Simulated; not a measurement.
Geometry (Å), basis def2-TZVPD:
```xyz
4

C     -0.62771     0.13747    -0.11721
C      0.57033    -0.02366     0.31751
H     -1.11373    -0.16847    -1.06751
H      1.45799    -0.51435    -0.13434
```

Output of a run of the program:

```
Functional definition: PBE
integrals: 0.01 GiB planned
450 factors; their error is unknown
mean field: 0.21 GiB planned
mean field evaluation 1: about -2098.8279 eV, gradient 1.8e1 eV
mean field evaluation 2: about -2088.3910 eV, gradient 4.0e1 eV
mean field evaluation 4: about -2100.6667 eV, gradient 1.3e0 eV
mean field evaluation 8: about -2100.6640 eV, gradient 3.0e-2 eV
mean field evaluation 16: about -2098.3958 eV, gradient 9.2e0 eV
mean field evaluation 32: about -2100.1583 eV, gradient 2.0e0 eV
mean field -2100.66403553 eV, -77.1979794245 hartree, gradient 3.5e-5 eV, S^2 0.753910; 4 other end points of the search recorded, 0 dependent functions left out
the calculation of the forces begins
reference -2100.66407316 eV, -77.1979808074 hartree; 8, 7 occupied and 84, 85 virtual orbitals, 450 factors
Total energy: -2100.66407316 eV, -77.1979808074 hartree
Atom 0 at    -0.627710     0.137468    -0.117206 Å, force    -0.325700     0.122625     0.046110 eV/Å
Atom 1 at     0.570332    -0.023664     0.317515 Å, force     0.240439     0.046482     0.251539 eV/Å
Atom 2 at    -1.113728    -0.168469    -1.067514 Å, force    -0.150571    -0.058569    -0.218929 eV/Å
Atom 3 at     1.457995    -0.514354    -0.134341 Å, force     0.235831    -0.110538    -0.078720 eV/Å
Dipole moment:     0.096309    -0.191020    -0.336220 e Å
```

Task: Write an input that produces this run.

Result: One answer among several that fit: 
Input:
```yaml
crystal:
  periodic: [false, false, false]
  atoms:
    - {symbol: C, position_ang: [-0.62771000, 0.13746760, -0.11720572]}
    - {symbol: C, position_ang: [0.57033210, -0.02366363, 0.31751486]}
    - {symbol: H, position_ang: [-1.11372761, -0.16846940, -1.06751401]}
    - {symbol: H, position_ang: [1.45799498, -0.51435441, -0.13434084]}
basis:
  gaussian:
    orbitals: def2-TZVPD
hamiltonian:
  xc: {name: PBE}
total_charge: -1
magnetization: {spin_polarized: true, initial_magnetization: 1}
output: {forces: true}
```
